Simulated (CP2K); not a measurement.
**C2H6FNO2 (SMILES CNC(O)(O)F) at PM6**

What is the energy difference between two shapes of C2H6FNO2 at PM6? 

Program for the calculation: CP2K 2026.2.

2 further runs of the same task are left out: 1 that didn't finish, 1 set aside as unsound or not needed.

## Step 1: The structure to begin with

C2H6FNO2 has 12 atoms, charge 0, and is taken as a singlet. As SMILES, `CNC(O)(O)F`. Geometry: a rough force-field guess. This is one conformer, not always the lowest.

Bond lengths: C1–N2 1.473 Å, N2–C3 1.448 Å, C3–O4 1.292 Å, C3–O5 1.402 Å, C3–F6 1.356 Å, C1–H7 1.044 Å, C1–H8 1.083 Å, C1–H9 1.157 Å, N2–H10 1.030 Å, O4–H11 0.938 Å, O5–H12 0.985 Å. Some angles: C1–N2–C3 114.0°, N2–C3–O4 110.5°, N2–C3–O5 108.2°, N2–C3–F6 110.2°, O4–C3–O5 109.8°, O4–C3–F6 112.4°, O5–C3–F6 105.6°, C1–N2–H10 106.3°, C3–N2–H10 105.7°, N2–C1–H7 111.2°.

## Step 2: Energy and gradient at PM6

The input, molecule.inp:

```
&GLOBAL
 PROJECT molecule
 RUN_TYPE ENERGY_FORCE
 PRINT_LEVEL MEDIUM
&END GLOBAL
&FORCE_EVAL
 METHOD Quickstep
 &DFT
  CHARGE 0
  MULTIPLICITY 1
  &QS
   METHOD PM6
   EPS_DEFAULT 1.0E-10
   &SE
    &COULOMB
     CUTOFF [angstrom] 50
     RC_RANGE [angstrom] 0
    &END COULOMB
    &EXCHANGE
     CUTOFF [angstrom] 50
     RC_RANGE [angstrom] 0
    &END EXCHANGE
   &END SE
  &END QS
  &POISSON
   PERIODIC NONE
   POISSON_SOLVER ANALYTIC
  &END POISSON
  &SCF
   SCF_GUESS ATOMIC
   EPS_SCF 1.0E-06
   MAX_SCF 150
   ADDED_MOS 8
   &DIAGONALIZATION
    ALGORITHM STANDARD
   &END DIAGONALIZATION
   &MIXING
    METHOD DIRECT_P_MIXING
    ALPHA 0.4
   &END MIXING
  &END SCF
  &PRINT
   &MOMENTS
    PERIODIC F
    REFERENCE COM
    MAX_MOMENT 1
   &END MOMENTS
   &MO ON
    ENERGIES T
    OCCUPATION_NUMBERS T
    NDIGITS 6
    &EACH
     QS_SCF 0
    &END EACH
    ADD_LAST NUMERIC
   &END MO
   &HIRSHFELD OFF
   &END HIRSHFELD
  &END PRINT
 &END DFT
 &SUBSYS
  &CELL
   ABC [angstrom] 10.8 12.5 11.4
   PERIODIC NONE
  &END CELL
  &COORD
   C      0.258100    -1.258100     0.942400
   N      0.666900    -0.395600    -0.180100
   C     -0.252700     0.689700    -0.452900
   O     -1.299200     0.250600    -1.071200
   O      0.409200     1.632800    -1.250900
   F     -0.566300     1.338700     0.696100
   H      0.946600    -2.028100     1.096500
   H     -0.725800    -1.649900     0.713800
   H      0.149500    -0.626700     1.905800
   H      1.549100     0.052100     0.105100
   H     -1.029500    -0.516100    -1.539400
   H     -0.028900     2.455400    -0.931300
  &END COORD
  &TOPOLOGY
   &CENTER_COORDINATES
   &END CENTER_COORDINATES
  &END TOPOLOGY
 &END SUBSYS
 &PRINT
  &FORCES ON
  &END FORCES
 &END PRINT
&END FORCE_EVAL
```

Started as:

```console
$ OMP_NUM_THREADS=1 cp2k.psmp molecule.inp > molecule.out
```

The log of the run, cut to the lines that bear on the results:

```text
CP2K| version string:                                       CP2K version 2026.2
[...]
 GLOBAL| Method name                                                        CP2K
[...]
 GLOBAL| Run type                                                   ENERGY_FORCE
[...]
                             - Atoms:                                         12
[...]
                             - Spherical basis functions:                     30
[...]
 Number of electrons:                                                         38
[...]
     1 P_Mix/Diag. 0.40E+00    0.0     0.75367309       -48.6976978891 -4.87E+01
[...]
    19 DIIS/Diag.  0.27E-06    0.0     0.00000046       -57.3419376246 -2.02E-11
  *** SCF run converged in    19 steps ***
  Core-core repulsion energy [eV]:                           3792.95826225341762
  Core Hamiltonian energy [eV]:                             -2608.83952193096593
  Two-electron integral energy [eV]:                        -5488.94443220994890
  Electronic energy [eV]:                                   -5353.31173803593992
  Total energy [eV]:                                        -1560.35347578252231
  Atomic reference energy [eV]:                              1554.51022936763752
  Heat of formation [kcal/mol]:                              -134.74847412011979
[...]
 SE_DIPOLE| Moment [Debye]         -0.30371122       0.88448905      -1.72369405
 SE_DIPOLE| Derivative [a.u.]       0.00000000       0.00000000       0.00000000
 ENERGY| Total FORCE_EVAL ( QS ) energy [hartree]            -57.341937624630845
 FORCES| Atomic forces [hartree/bohr]
 FORCES|   Atom     x               y               z               |f|
 FORCES|      1 -2.46170308E-02  3.11945638E-02  2.35976804E-02   4.62163341E-02
 FORCES|      2  4.06180226E-02 -4.56994197E-03  7.32169923E-03   4.15248770E-02
 FORCES|      3  6.83578315E-02  1.72037814E-02  3.95530469E-02   8.08282546E-02
 FORCES|      4 -8.82600721E-02 -8.31685772E-03 -2.21403470E-02   9.13739865E-02
 FORCES|      5 -1.37217879E-04  1.53487746E-02  1.08360596E-02   1.87889302E-02
 FORCES|      6 -1.84069993E-02  1.08166044E-02  3.49467787E-03   2.16339855E-02
 FORCES|      7  1.77867538E-02 -2.09955758E-02  3.76428268E-03   2.77732360E-02
 FORCES|      8 -1.01661036E-02 -1.04245232E-02  2.23206145E-03   1.47310029E-02
 FORCES|      9  2.57944197E-03 -1.86156118E-02 -1.17751147E-02   2.21776430E-02
 FORCES|     10  1.63755799E-02 -5.10046815E-03 -8.72373406E-03   1.92426071E-02
 FORCES|     11 -1.27659928E-02 -3.39606468E-02 -3.06448242E-02   4.74910660E-02
 FORCES|     12  8.63578680E-03  2.74199011E-02 -1.75154882E-02   3.36633349E-02
 FORCES| Sum    -1.07205911E-15 -2.42861287E-16  5.27355937E-16
[...]
```

It took 0.44 s on 1 thread of Arm Neoverse N1, shared host; peak memory 0.14 GiB.

## Step 3: The distorted shape

The input, job.inp:

```
&GLOBAL
  PROJECT_NAME job
  RUN_TYPE ENERGY_FORCE
  PRINT_LEVEL MEDIUM
&END

&FORCE_EVAL
  METHOD QUICKSTEP
  &DFT
    CHARGE 0
    MULTIPLICITY 1
    &QS
      METHOD PM6
      EPS_DEFAULT 1.0E-10
      &SE
        &COULOMB
          CUTOFF [angstrom] 50
          RC_RANGE [angstrom] 0
        &END
        &EXCHANGE
          CUTOFF [angstrom] 50
          RC_RANGE [angstrom] 0
        &END
      &END
    &END
    &POISSON
      PERIODIC NONE
      POISSON_SOLVER ANALYTIC
    &END
    # SCF settings
    &SCF
      SCF_GUESS ATOMIC
      EPS_SCF 1.0E-06
      MAX_SCF 150
      ADDED_MOS 8
      &DIAGONALIZATION
        ALGORITHM STANDARD
      &END
      &MIXING
        METHOD DIRECT_P_MIXING
        ALPHA 0.4
      &END
    &END
    # extra output
    &PRINT
      &MOMENTS
        PERIODIC F
        REFERENCE COM
        MAX_MOMENT 1
      &END
      &MO ON
        ENERGIES T
        OCCUPATION_NUMBERS T
        NDIGITS 6
        &EACH
          QS_SCF 0
        &END
        ADD_LAST NUMERIC
      &END
      &HIRSHFELD OFF
      &END
    &END
  &END
  # atoms, cell and kinds
  &SUBSYS
    # vacuum box
    &CELL
      ABC [angstrom] 10.9 12.4 11.5
      PERIODIC NONE
    &END
    &COORD
      C      0.177253    -1.216058     0.924498
      N      0.659071    -0.435737    -0.180596
      C     -0.121560     0.698740    -0.435620
      O     -1.311272     0.225183    -0.987625
      O      0.402842     1.552871    -1.176303
      F     -0.558540     1.331729     0.660473
      H      1.028336    -2.002299     1.031208
      H     -0.729205    -1.656644     0.632989
      H      0.199080    -0.603055     1.923281
      H      1.557104     0.081933     0.177161
      H     -1.038953    -0.497727    -1.592192
      H     -0.052767     2.417268    -0.906093
    &END
    &TOPOLOGY
      &CENTER_COORDINATES
      &END
    &END
  &END
  # extra output
  &PRINT
    &FORCES ON
    &END
  &END
&END
```

Started as:

```console
$ OMP_NUM_THREADS=1 cp2k.psmp -i job.inp > job.out 2>&1
```

The log of the run, cut to the lines that bear on the results:

```text
CP2K| version string:                                       CP2K version 2026.2
[...]
 GLOBAL| Method name                                                        CP2K
[...]
 GLOBAL| Run type                                                   ENERGY_FORCE
[...]
                             - Atoms:                                         12
[...]
                             - Spherical basis functions:                     30
[...]
 Number of electrons:                                                         38
[...]
     1 P_Mix/Diag. 0.40E+00    0.0     0.71167416       -48.6880784869 -4.87E+01
[...]
    18 DIIS/Diag.  0.11E-06    0.0     0.00000027       -57.3107244865 -7.25E-12
  *** SCF run converged in    18 steps ***
  Core-core repulsion energy [eV]:                           3846.45723580132744
  Core Hamiltonian energy [eV]:                             -2612.10311399664761
  Two-electron integral energy [eV]:                        -5587.71648980604550
  Electronic energy [eV]:                                   -5405.96135889967081
  Total energy [eV]:                                        -1559.50412309834292
  Atomic reference energy [eV]:                              1554.51022936763752
  Heat of formation [kcal/mol]:                              -115.16193436861232
[...]
 SE_DIPOLE| Moment [Debye]         -1.75426407       0.14457845      -1.38573029
 SE_DIPOLE| Derivative [a.u.]       0.00000000       0.00000000       0.00000000
 ENERGY| Total FORCE_EVAL ( QS ) energy [hartree]            -57.310724486458071
[...]
```

Wall time 0.46 s (1 thread of Arm Neoverse N1, shared host); peak memory 0.14 GiB.

## Step 4: Outcome

Level: PM6.

| quantity | value |
| --- | --- |
| first shape: total energy | -57.34194 Eh |
| first shape: dipole moment | 1.96 D |
| first shape: HOMO energy | -10.58 eV |
| first shape: LUMO energy | 1.15 eV |
| first shape: HOMO–LUMO gap | 11.73 eV |
| first shape: heat of formation at this unrelaxed shape | -134.7 kcal/mol |
| first shape: largest force on an atom | 4.699 eV/Å |
| distorted shape: total energy | -57.31072 Eh |
| distorted shape: dipole moment | 2.24 D |
| distorted shape: HOMO energy | -10.74 eV |
| distorted shape: LUMO energy | 1.44 eV |
| distorted shape: HOMO–LUMO gap | 12.19 eV |
| distorted shape: heat of formation at this unrelaxed shape | -115.2 kcal/mol |
| distorted shape: largest force on an atom | 8.640 eV/Å |
| energy change with the atoms displaced | 0.849 eV |

With the atoms displaced the energy rises by 0.85 eV (19.6 kcal/mol). The first shape isn't relaxed at this level, so the change isn't measured from a minimum. The largest force (first shape) is 4.70 eV/Å: the shape isn't a stationary point for this species at this level.
